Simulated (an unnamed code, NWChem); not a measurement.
Computed against measured: dipole moment

6 molecules of light elements (H to F); the dipole moment in D, computed less measured. Shapes, held fixed at every level: PBE0-D4/def2-TZVP. No vibrational averaging. Dipoles are compared by magnitude; molecules under 1 D, whose direction can flip, are left out. Programs: unnamed code, NWChem 7.3.0. A level may come from different programs for different species; with the same settings they agree closely. Measured values: NIST CCCBDB.

Levels: A = HF/def2-SVP; B = PBE0/def2-SVP; C = B3LYP-D4/def2-TZVPP.

```json
{"molecule": "H2O (water)", "measured": "1.85", "A": "+0.28", "B": "+0.15", "C": "+0.09"}
{"molecule": "H2CO (formaldehyde)", "measured": "2.33", "A": "+0.40", "B": "-0.14", "C": "-0.02"}
{"molecule": "CH3N (methanimine)", "measured": "2.00", "A": "+0.20", "B": "-0.07", "C": "-0.01"}
{"molecule": "C2F3N (cyanotrifluoromethane)", "measured": "1.33", "A": "-0.16", "B": "-0.05", "C": "+0.07"}
{"molecule": "C2HF3 (SMILES FC=C(F)F)", "measured": "1.40", "A": "+0.16", "B": "-0.19", "C": "-0.17"}
{"molecule": "C4H5N (pyrrole)", "measured": "1.84", "A": "+0.18", "B": "+0.19", "C": "+0.07"}
```

Q: Sum up the errors.

A: 
| level | kind | mean error | mean absolute error | worst case |
| --- | --- | --- | --- | --- |
| HF/def2-SVP | Hartree–Fock | +0.177 | 0.230 | H2CO |
| PBE0/def2-SVP | global hybrid | -0.018 | 0.132 | C2HF3 |
| B3LYP-D4/def2-TZVPP | global hybrid | +0.005 | 0.072 | C2HF3 |

On this set B3LYP-D4/def2-TZVPP has the smallest mean absolute error and HF/def2-SVP the largest. HF/def2-SVP is too high in 5 of 6. The levels differ in basis as well as in method. The tabulated values of C2F3N, C2HF3, C4H5N are in doubt (older tables, estimates, or at odds with other calculations) and kept here. Over the 3 molecules whose values aren't doubted the mean absolute errors are A 0.293; B 0.120; C 0.040. The set is small.

Cost: timed runs behind this, on various AMD EPYC, Arm Neoverse and Intel Xeon processors (where recorded). Among them: B3LYP-D4/def2-TZVPP single point in the unnamed code (6 runs, 3 to 10 atoms), 0.25 to 3.3 s each on 2 threads; PBE0-D4/def2-TZVP vibrational analysis in the unnamed code (6 runs, 3 to 10 atoms), 0.8 s to 1.7 min each on 2 threads. Each time covers all that its run computed. Some hosts were shared, and the unnamed code was a development build.
